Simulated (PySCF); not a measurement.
Lewis adducts of In(F)3. All species are isolated molecules in the gas phase. One relaxed conformer stands for each flexible species; it need not be the lowest. Strings in code marks are SMILES. In the def2 sets, heavy atoms carry core potentials. Quantity: electronic binding energy of the ligand (relaxed singlet parts, no counterpoise or zero-point term). Level 1: PBE-D3(BJ)/def2-TZVP // PBE0-D4/def2-SVP (PySCF). Level 2: B3LYP-D3(BJ)/def2-TZVP // PBE0-D4/def2-SVP (PySCF). B3LYP has the VWN-RPA correlation part, as in Gaussian.

```csv
case,level 1 (kcal/mol),level 2 (kcal/mol)
H2O: [In(F)3(H2O)],23.2,24.1
CH3CN: [In(F)3(CH3CN)],23.4,25.6
O(CH3)2: [In(F)3(O(CH3)2)],24.6,28.0
CH3OH: [In(F)3(CH3OH)],24.8,withheld
NH3: [In(F)3(NH3)],33.4,35.2
pyridine: [In(F)3(pyridine)],35.1,37.9
N(CH3)3: [In(F)3(N(CH3)3)],37.5,40.7
```

Question: Fit level 2 = a + b·x to the 6 complete rows by least squares, with x = level 1 in kcal/mol. Give a, b and the rms residual, and predict the withheld value.

Answer: Means of the 6 rows: x̄ = 29.533, ȳ = 31.917 kcal/mol. Σ(x − x̄)² = 211.47 and Σ(x − x̄)(y − ȳ) = 223.55, so b = 1.057 and a = ȳ − b·x̄ = 0.70 kcal/mol. The rms residual is 0.79 kcal/mol. At x = 24.8 the line gives 26.9 kcal/mol. The run for CH3OH: [In(F)3(CH3OH)] gave 26.8 kcal/mol, so the line is off by 0.1 kcal/mol, within twice the rms residual.

Codes: PySCF.
